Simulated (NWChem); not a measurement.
# CH3BO (Borane carbonyl) at HF/6-31G(d,p) (spherical functions)

Aim: the vertical ionisation energy of CH3BO (Borane carbonyl) at HF/6-31G** (spherical functions), from 2 runs. 

Program for the calculation: NWChem 7.3.0.

## 1. The structure to begin with

The species is CH3BO (6 atoms), typed as a singlet with charge 0. As SMILES, `[BH3-]C#[O+]`. The coordinates come from a PBE0-D4/def2-TZVP relaxation.

Bond lengths: B1–C2 1.512 Å, C2–O3 1.127 Å, B1–H4 1.209 Å, B1–H5 1.209 Å, B1–H6 1.209 Å. Angles: B1–C2–O3 179.9°, C2–B1–H4 104.6°, C2–B1–H5 104.5°, C2–B1–H6 104.5°, H4–B1–H5 113.9°, H4–B1–H6 113.9°, H5–B1–H6 113.9°.

## 2. A single-point energy at HF/6-31G(d,p) (spherical functions)

Contents of ch3bo.nw:

```
START ch3bo
memory total 2200 mb

GEOMETRY units angstroms noautosym nocenter noautoz
 B       -0.275160       0.419730      -0.199910
 C        0.494180      -0.755680       0.359250
 O        1.068320      -1.631140       0.776320
 H       -1.437140       0.121710      -0.050320
 H        0.069540       0.485120      -1.356800
 H        0.080260       1.360240       0.471460
END

BASIS spherical bse
 * library 6-31G**
END

SCF
 thresh 1e-08
 maxiter 80
 print low
END

TASK scf
```

On the command line:

```sh
$ nwchem ch3bo.nw > ch3bo.out
```

Standard output:

```text
Northwest Computational Chemistry Package (NWChem) 7.3.0
             --------------------------------------------------------

           Job information
           ---------------

    nwchem branch   = 7.3.0
    use scalapack   = T
    input           = ch3bo.nw
    prefix          = ch3bo.
    data base       = ./ch3bo.db
    status          = startup
    nproc           =        1

           Memory information
           ------------------

    heap     =     72089600 doubles =      550.0 Mbytes
    stack    =     72089597 doubles =      550.0 Mbytes
    global   =    144179200 doubles =     1100.0 Mbytes (distinct from heap & stack)
    total    =    288358397 doubles =     2200.0 Mbytes
    verify   = yes
    hardfail = no

           Directory information
           ---------------------

  0 permanent = .
  0 scratch   = .

                                NWChem Input Module
                                -------------------

 Scaling coordinates for geometry "geometry" by  1.889725989
 (inverse scale =  0.529177249)

                             Geometry "geometry" -> ""
                             -------------------------

 Output coordinates in angstroms (scale by  1.889725989 to convert to a.u.)

[... 19 lines left out ...]
            Nuclear Dipole moment (a.u.)
[... 52 lines left out ...]
                      Basis "ao basis" -> "ao basis" (spherical)
                      -----
  [basis functions not shown]

 Summary of "ao basis" -> "ao basis" (spherical)
 ------------------------------------------------------------------------------
       Tag                 Description            Shells   Functions and Types
 ---------------- ------------------------------  ------  ---------------------
 B                          6-31G**                  6       14   3s2p1d
 C                          6-31G**                  6       14   3s2p1d
 O                          6-31G**                  6       14   3s2p1d
 H                          6-31G**                  3        5   2s1p

                                 NWChem SCF Module
                                 -----------------

  ao basis        = "ao basis"
  functions       =    57
  atoms           =     6
  closed shells   =    11
  open shells     =     0
  charge          =   0.00
  wavefunction    = RHF
  input vectors   = atomic
  output vectors  = ./ch3bo.movecs
  use symmetry    = F
  symmetry adapt  = F

 Forming initial guess at       0.0s

 Starting SCF solution at       0.1s

       Final RHF  results
       ------------------

         Total SCF energy =   -139.140632480681
      One-electron energy =   -300.202425733054
      Two-electron energy =    104.231538649974
 Nuclear repulsion energy =     56.830254602398

        Time for solution =      2.9s

 Task  times  cpu:        2.9s     wall:        2.9s
 Total times  cpu:        3.0s     wall:        3.0s
```

It took 3.6 s on 1 thread of Intel Xeon Platinum 8488C (Sapphire Rapids), shared host; peak memory 0.1 GiB.

## 3. The doublet cation, same level

Contents of calc.nw:

```
START calc
memory total 2200 mb
charge 1

GEOMETRY units angstrom noautosym nocenter noautoz
  B     -0.275160     0.419730    -0.199910
  C      0.494180    -0.755680     0.359250
  O      1.068320    -1.631140     0.776320
  H     -1.437140     0.121710    -0.050320
  H      0.069540     0.485120    -1.356800
  H      0.080260     1.360240     0.471460
END

BASIS spherical bse
  * library 6-31G**
END

SCF
  doublet
  uhf
  thresh 1e-08
  maxiter 80
  print low
END

TASK scf energy
```

On the command line:

```sh
$ nwchem calc.nw > calc.out
```

Standard output, shortened:

```text
[...]
  functions       =    57
[...]
  wavefunction    = UHF
[...]
         Total SCF energy =   -138.719781277101
      One electron energy =   -294.126822997045
      Two electron energy =     98.576787117546
 Nuclear repulsion energy =     56.830254602398
                       Sz =      0.5000
                 Sz(Sz+1) =      0.7500
                      S^2 =      0.7760
[...]
```

It took 17 s on 1 thread of Intel Xeon Platinum 8488C (Sapphire Rapids), shared host; peak memory 0.096 GiB.

## 4. Summary of results

At HF/6-31G** (spherical functions):

| quantity | value |
| --- | --- |
| singlet CH3BO: total energy | -139.14063 Eh |
| doublet cation: total energy | -138.71978 Eh |
| doublet cation: ⟨S²⟩ | 0.776 |
| vertical ionisation energy (to the doublet cation) | 11.452 eV |

What this shows: Removing an electron at fixed nuclei costs 11.45 eV (1105 kJ/mol).
